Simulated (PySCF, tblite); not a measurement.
**Complex of boron trifluoride and acetonitrile**

A gas-phase complex of boron trifluoride and acetonitrile; neutral, singlet. The structure comes from a short search (6 tight-binding starts) and was relaxed by PBE0-D3(BJ)/def2-SVPD; another way of binding may lie lower. Frequencies by PBE0-D3(BJ)/def2-SVPD show no clear imaginary mode.

| part | name | SMILES | atoms | charge | multiplicity |
| --- | --- | --- | --- | --- | --- |
| 1 | boron trifluoride | FB(F)F | 1–4 | 0 | 1 |
| 2 | acetonitrile | CC#N | 5–10 | 0 | 1 |

```
atom  part   x (Å)   y (Å)   z (Å)
  F1     1   1.165   0.215   0.403
  B2     1  -0.129   0.480   0.069
  F3     1  -1.042  -0.387   0.585
  F4     1  -0.483   1.794   0.132
  C5     2  -0.226  -0.343  -4.136
  C6     2  -0.196  -0.072  -2.718
  N7     2  -0.173   0.147  -1.594
  H8     2   0.700  -0.853  -4.433
  H9     2  -1.087  -0.984  -4.370
 H10     2  -0.315   0.603  -4.687
```

```tsv
contact	kind (by geometry)	distance (Å)	angle (°)
B2···N7	bond	1.696	-
```

The parts are joined by the bond B2–N7, so these are energies of forming such bonds; deforming the relaxed parts to their shape in the adduct costs 18.5 kcal/mol, which the interaction energies leave out.

Interaction energies are complex less parts, with the parts frozen as they stand in it; counterpoise-corrected, in kcal/mol (PySCF).

Give the interaction energy at each level run.


| level | interaction | superposition error removed |
| --- | --- | --- |
| wB97M-D3(BJ)/def2-SVPD | -27.51 | -2.88 |
| PBE0-D3(BJ)/def2-SVPD | -30.48 | -2.95 |

What holds them together? Decompose the wB97M-D3(BJ)/def2-SVPD energy: frozen parts, their antisymmetrised product, then relaxation.

electrostatic -66.4, Pauli repulsion +100.9, orbital relaxation -63.3, dispersion correction -1.6 kcal/mol, which sum to the value before the counterpoise correction; the Pauli term holds the exchange-correlation of the frozen density too. Of the attraction, 51 % is electrostatic, 48 % is orbital relaxation, 1 % is dispersion correction.

The parts were also relaxed and run alone, at the levels used for the complex: shieldings by PBE0/pcSseg-2; core levels by delta-SCF with SCAN, pcX-2 on the ionised atom and pcseg-1 elsewhere, spin-free X2C.

Values alone: shielding of B2 (ppm): 88.9; shielding of N7 (ppm): -38.2; F1 1s core level (eV): 694.72; B2 1s core level (eV): 202.41; N7 1s core level (eV): 405.35.

What does binding change?


| property | alone | in the complex | change |
| --- | --- | --- | --- |
| shielding of B2 (ppm) | 88.9 | 100.9 | +12.0 |
| shielding of N7 (ppm) | -38.2 | 28.3 | +66.5 |
| F1 1s core level (eV) | 694.72 | 691.85 | -2.87 |
| B2 1s core level (eV) | 202.41 | 199.86 | -2.55 |
| N7 1s core level (eV) | 405.35 | 407.47 | +2.12 |

The core-hole state of N7 is spin-contaminated (⟨S²⟩ 0.81 against 0.75 for a pure doublet), so that value and differences from it are less sure.
